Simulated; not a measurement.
in.yaml

```yaml
crystal:
  periodic: [false, false, false]
  atoms:
    - {symbol: Ge, position_ang: [0.049795, 0.058676, 0.704775]}
    - {symbol: P, position_ang: [-0.115080, -0.138717, -1.574940]}
    - {symbol: H, position_ang: [-0.038459, -1.319952, 1.471349]}
    - {symbol: H, position_ang: [1.084103, 0.686582, -1.881240]}
    - {symbol: H, position_ang: [-1.097863, 0.667448, -1.984124]}
basis:
  gaussian: {orbitals: cc-pVDZ}
magnetization: {spin_polarized: true, initial_magnetization: 2}
hamiltonian: {xc: {name: PBE}, pseudopotentials: {relativity: scalar}}
correlation: {method: ccsd, electrons: valence}
output: {forces: true}
```

```sh
$ dft run in.yaml --threads 1 --pin off --events-out ev --progress --plain --max-ram 2393MiB
```

Log:

```
651 factors; integrals over basis functions are off by at most 1.2e-3 eV
mean field evaluation 1: about -66324.5991 eV, gradient 9.0e0 eV
mean field evaluation 2: about -66324.5962 eV, gradient 9.0e0 eV
mean field evaluation 4: about -66325.0860 eV, gradient 4.5e0 eV
mean field evaluation 8: about -66325.2711 eV, gradient 6.6e-2 eV
mean field evaluation 16: about -66325.2711 eV, gradient 1.4e-5 eV
mean field -66325.27112086 eV, -2437.4087568081 hartree, gradient 3.9e-6 eV, S^2 2.003180; 0 other end points of the search recorded, 0 dependent functions left out
14 core orbitals not correlated: weight in the atoms' cores, before any rotation towards them, 1.000 or more for the frozen orbitals, at most 0.000 for the correlated occupied ones
reference -66275.25541511 eV, -2435.5707135237 hartree; 12, 10 occupied and 34, 36 virtual orbitals, 651 factors
second order -6.18285921 eV of doubles, -0.59305300 eV of singles
cycle   1  -7.13708989 eV  change   -3.7e-1 eV  update   7.0e-2
cycle   2  -7.37911604 eV  change   -2.4e-1 eV  update   2.6e-2
cycle   3  -7.43259364 eV  change   -5.3e-2 eV  update   1.1e-2
cycle   4  -7.43663317 eV  change   -4.0e-3 eV  update   5.5e-3
cycle   5  -7.43705885 eV  change   -4.3e-4 eV  update   2.5e-3
cycle   6  -7.43704499 eV  change    1.4e-5 eV  update   1.1e-3
cycle   7  -7.43729867 eV  change   -2.5e-4 eV  update   3.9e-4
cycle   8  -7.43738043 eV  change   -8.2e-5 eV  update   1.7e-4
cycle   9  -7.43732734 eV  change    5.3e-5 eV  update   6.4e-5
cycle  10  -7.43733176 eV  change   -4.4e-6 eV  update   2.8e-5
cycle  11  -7.43732905 eV  change    2.7e-6 eV  update   1.2e-5
cycle  12  -7.43732799 eV  change    1.1e-6 eV  update   4.6e-6
cycle  13  -7.43732617 eV  change    1.8e-6 eV  update   1.7e-6
the calculation of the forces begins
Total energy: -66282.69274128 eV, -2435.8440302191 hartree
Relativity: scalar
Atom 0 at     0.049795     0.058676     0.704775 Å, force    -0.215572    -0.283104     0.633864 eV/Å
Atom 1 at    -0.115080    -0.138717    -1.574940 Å, force     2.927587    -1.492550     0.083336 eV/Å
Atom 2 at    -0.038459    -1.319952     1.471349 Å, force     0.028213     0.410728    -0.229082 eV/Å
Atom 3 at     1.084103     0.686582    -1.881240 Å, force    -1.174825    -0.435754     0.012932 eV/Å
Atom 4 at    -1.097863     0.667448    -1.984124 Å, force    -1.565402     1.800680    -0.501051 eV/Å
Dipole moment:    -0.025785     0.151827    -0.131576 e Å
```

Forces (eV/Å):
```
Ge  -0.216 -0.283  0.634
P    2.928 -1.493  0.083
H    0.028  0.411 -0.229
H   -1.175 -0.436  0.013
H   -1.565  1.801 -0.501
```

Ran on 1 thread of AMD EPYC, shared host: 16 s wall, 0.23 GiB peak host memory.
